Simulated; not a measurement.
Reaction: C2H3ClF2 (2-chloro-1,1-difluoroethane, SMILES FC(F)CCl) → CHF2 (SMILES F[CH]F, doublet) + CH2Cl (SMILES Cl[CH2], doublet) (the C-C bond breaks)
Each species at its own B3LYP-D3(BJ)/def2-TZVP minimum, one conformer.

Total energies in hartree. UHF or UKS for unpaired electrons; spin-orbit terms are left out. Correlated methods leave the cores frozen. No relativity.

```csv
species,HF/cc-pV(T+d)Z,CCSD(T)/cc-pV(T+d)Z,HF/cc-pV(Q+d)Z,CCSD(T)/cc-pV(Q+d)Z,CCSD(T)/cc-pV(D+d)Z,CCSDT(Q)/cc-pV(D+d)Z
"1: C2H3ClF2 (2-chloro-1,1-difluoroethane, SMILES FC(F)CCl)",-735.98630,-737.08019,-736.01137,-737.19150,-736.71881,-736.72139
"2: CHF2 (SMILES F[CH]F, doublet)",-237.36012,-238.02815,-237.37981,-238.10338,-237.78610,-237.78775
"3: CH2Cl (SMILES [CH2]Cl, doublet)",-498.51663,-498.90011,-498.52303,-498.93482,-498.78429,-498.78553
```

### Question
Work out the bond dissociation energy (enthalpy at 298 K, B3LYP-D3(BJ) rigid-rotor harmonic-oscillator terms) in kJ/mol: take Hartree-Fock from cc-pV(Q+d)Z, extrapolate the CCSD(T) correlation energy as X^-3 (X = 3, 4), and add CCSDT(Q) - CCSD(T) in cc-pV(D+d)Z. The further terms named in the bracket sum to -0.00775 hartree. 1 hartree = 2625.5 kJ/mol.

### Answer

Species 1: correlation (64·(-1.18013) - 27·(-1.09389))/37 = -1.24306; step -0.00258; E1 = -736.01137 + (-1.24306) + (-0.00258) = -737.25701
Species 2: correlation (64·(-0.72357) - 27·(-0.66803))/37 = -0.76410; step -0.00165; E2 = -237.37981 + (-0.76410) + (-0.00165) = -238.14556
Species 3: correlation (64·(-0.41179) - 27·(-0.38348))/37 = -0.43245; step -0.00124; E3 = -498.52303 + (-0.43245) + (-0.00124) = -498.95672
-1·E1 +1·E2 +1·E3 -0.00775 = 0.14698 hartree = 385.9 kJ/mol.
